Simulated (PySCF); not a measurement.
# One shape, several levels: doublet [BHF2]+

We compute a comparison of 6 runs (U-r2SCAN/STO-3G, UB3LYP/STO-3G, UPBE/STO-3G, UPBE0/STO-3G, USVWN5/STO-3G, NEVPT2(3,3)/STO-3G) of doublet [BHF2]+. Input form: a Python script.

The results are computed with PySCF 2.14.0.

12 further runs of the same task are left out: 2 that didn't finish, 10 set aside as unsound or not needed.

## (1) Starting point

[BHF2]+ has 4 atoms, charge +1, and is taken as a doublet. SMILES of the parent species: `FBF`. The coordinates come from a PBE0-D4/def2-TZVP relaxation. That shape belongs to the parent species and isn't relaxed for this state.

Bond lengths: F1–B2 1.313 Å, B2–F3 1.313 Å, B2–H4 1.191 Å. Angles: F1–B2–F3 118.1°, F1–B2–H4 121.0°, F3–B2–H4 121.0°.

## (2) The energy at U-r2SCAN/STO-3G (run 1)

Input file job.py:

```python
from pyscf import gto, dft

mol = gto.M(
    atom=[
    ('F', (1.154300, 0.456900, -0.361900)),
    ('B', (-0.001900, -0.031000, 0.025200)),
    ('F', (-1.095400, 0.528700, -0.438900)),
    ('H', (-0.057000, -0.954600, 0.775600)),
],
    charge=1,
    verbose=3,
    max_memory=1860,
    spin=1,
    basis='sto-3g',
)

calc0 = dft.UKS(mol, xc='r2scan')
calc0.conv_tol = 1e-10
calc0.grids.level = 5
calc0.kernel()
if not calc0.converged:
    calc0 = calc0.newton().run(calc0.mo_coeff, calc0.mo_occ)

e_final = calc0.e_tot
print('E = %.10f Eh' % e_final)
```

Run with:

```sh
$ OMP_NUM_THREADS=1 python job.py
```

Output:

```text
converged SCF energy = -221.588761381482  <S^2> = 0.75540915  2S+1 = 2.0054019
E = -221.5887613815 Eh
```

Run time: 5.4 s. Hardware: 1 thread of Arm Neoverse V1, shared host; peak memory 0.2 GiB.

## (3) A single-point energy at UB3LYP/STO-3G (run 2)

Input file job.py:

```python
from pyscf import gto, dft

mol = gto.M(
    atom=[
    ('F', (1.154300, 0.456900, -0.361900)),
    ('B', (-0.001900, -0.031000, 0.025200)),
    ('F', (-1.095400, 0.528700, -0.438900)),
    ('H', (-0.057000, -0.954600, 0.775600)),
],
    verbose=4,
    max_memory=1860,
    basis='sto-3g',
    charge=1,
    spin=1,
)

mf = dft.UKS(mol)
mf.xc = 'b3lyp'
mf.conv_tol = 1e-10
mf.grids.level = 5
mf.kernel()
if not mf.converged:
    mf = mf.newton().run(mf.mo_coeff, mf.mo_occ)

etot = mf.e_tot
print('E = %.10f Eh' % etot)
```

Run with:

```sh
$ OMP_NUM_THREADS=1 python job.py
```

Output:

```text
PySCF version 2.14.0

[... 53 lines left out ...]
WARN: HOMO -0.37523220624553 >= LUMO -0.375232206245531
[... 42 lines left out ...]
converged SCF energy = -221.633604903697  <S^2> = 0.75543564  2S+1 = 2.0054283
E = -221.6336049037 Eh
```

Run time: 4.2 s. Hardware: 1 thread of Arm Neoverse V1, shared host; peak memory 0.19 GiB.

Run 3 isn't shown in full; the table further down has it.

## (4) The energy at UPBE0/STO-3G (run 4)

Input file calc.py:

```python
from pyscf import gto, dft

system = gto.M(
    atom='''
F    1.154300   0.456900  -0.361900
B   -0.001900  -0.031000   0.025200
F   -1.095400   0.528700  -0.438900
H   -0.057000  -0.954600   0.775600
''',
    basis='sto-3g',
    verbose=3,
    charge=1,
    spin=1,
    max_memory=1860,
)

mf = dft.UKS(system)
mf.xc = 'pbe0'
mf.grids.level = 5
mf.conv_tol = 1e-10
mf.kernel()
if not mf.converged:
    mf = mf.newton().run(mf.mo_coeff, mf.mo_occ)

energy = mf.e_tot
print('E(%s) = %.9f' % ('PBE0', energy))
```

Run with:

```sh
$ OMP_NUM_THREADS=1 python calc.py
```

Output:

```text
converged SCF energy = -221.448578092917  <S^2> = 0.75644  2S+1 = 2.0064297
E(PBE0) = -221.448578093
```

It took 3.6 s on 1 thread of Arm Neoverse V1, shared host; peak memory 0.19 GiB.

Run 5 isn't shown in full; the table further down has it.

## (5) The energy at NEVPT2(3,3)/STO-3G (run 6)

Input file job.py:

```python
import numpy
from pyscf import gto, scf, mp, mcscf, mrpt

system = gto.M(
    atom='''
F        1.154300       0.456900      -0.361900
B       -0.001900      -0.031000       0.025200
F       -1.095400       0.528700      -0.438900
H       -0.057000      -0.954600       0.775600
''',
    spin=1,
    basis='sto-3g',
    max_memory=1860,
    verbose=3,
    charge=1,
)

mf = system.ROHF()
mf.conv_tol = 1e-10
mf.kernel()
if not mf.converged:
    mf = mf.newton().run(mf.mo_coeff, mf.mo_occ)

pt = mp.MP2(scf.addons.convert_to_uhf(mf)).run()
noons, natorbs = mcscf.addons.make_natural_orbitals(pt)
print('natural occupations', numpy.round(noons[:40], 4))
cas = mcscf.CASSCF(mf, 3, 3)
cas.fix_spin_(ss=0.75)
cas.natorb = True
cas.kernel(natorbs)
e_pt2 = mrpt.NEVPT(cas).kernel()
e_tot = cas.e_tot + e_pt2
print('E(%s) = %.9f' % ('NEVPT2', e_tot))
```

Run with:

```sh
$ OMP_NUM_THREADS=1 python job.py
```

Output:

```text
converged SCF energy = -220.716396193455
E(UMP2) = -220.836031203984  E_corr = -0.119635010528162
E(SCS-UMP2) = -220.830767163672  E_corr = -0.11437097021653
natural occupations [2.     2.     1.9999 1.9993 1.9992 1.9898 1.9877 1.9842 1.9805 1.9785
 1.966  1.0281 0.0347 0.0238 0.0189 0.0093]
CASSCF energy = -220.763089179674
CASCI E = -220.763089179674  E(CI) = -4.66662646787276  S^2 = 0.7500000
Sr    (-1)',   E = -0.00016573388412
Si    (+1)',   E = -0.00089680150967
Sijrs (0)  ,   E = -0.03156745357653
Sijr  (+1) ,   E = -0.00607971591454
Srsi  (-1) ,   E = -0.00164017701750
Srs   (-2) ,   E = -0.00014743212919
Sij   (+2) ,   E = -0.00123362494641
Sir   (0)' ,   E = -0.02730729079102
Nevpt2 Energy = -0.069038229768980
E(NEVPT2) = -220.832127409
```

Wall time 1.9 s (1 thread of Arm Neoverse V1, shared host); peak memory 0.12 GiB.

## (6) Overview of the runs

```csv
run,level,integration grid,active selection,energy (Eh),HOMO energy (eV),LUMO energy (eV),⟨S²⟩,wall time
1,U-r2SCAN/STO-3G,5,–,-221.588761,-16.55,-15.55,0.755,5.4 s
2,UB3LYP/STO-3G,5,–,-221.633605,-17.46,-14.88,0.755,4.2 s
3,UPBE/STO-3G,5,–,-221.430137,-16.19,-15.49,0.752,3.9 s
4,UPBE0/STO-3G,5,–,-221.448578,-17.70,-14.65,0.756,3.6 s
5,USVWN5/STO-3G,5,–,-220.076935,-16.20,-15.55,0.751,2.3 s
6,"NEVPT2(3,3)/STO-3G",–,mp2 natural orbitals,-220.832127,–,–,–,1.9 s
```

## (7) Outcome

| quantity | value |
| --- | --- |
| run 6: total energy | -220.83213 Eh |

What this shows: Totals of different functionals can't be ranked against each other. In runs 1, 2, 3, 4, 5, 6 the basis is minimal, so the values are rough. All runs together took 21 s, the longest 5.4 s.
